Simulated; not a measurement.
How the smallest direct gap on the k points sampled of antifluorite Na2Se moves with the method

No measured gap is used here.

```
level (code)           value (eV)  cell (Å³/atom)
---------------------  ----------  --------------
r²SCAN+SOC          2.50           26.47
HSE06+SOC           2.82           26.47
Hartree–Fock        8.50           27.85
G0W0@r²SCAN            ?           26.47
```

**Question.** What belongs in the gaps?

**Answer.** 
- G0W0@r²SCAN, value (eV): 4.01

Computed values are for a static lattice. Spin–orbit coupling is included only where a level's name says +SOC; with heavier elements it mostly lowers gaps and can invert bands.  Values are at the measured cell; Hartree–Fock at the level's own relaxed cell. Cutoffs and k meshes differ between the levels. The program's density-functional and Hartree–Fock values are scalar-relativistic unless marked +SOC, with PAW data made under PBE.
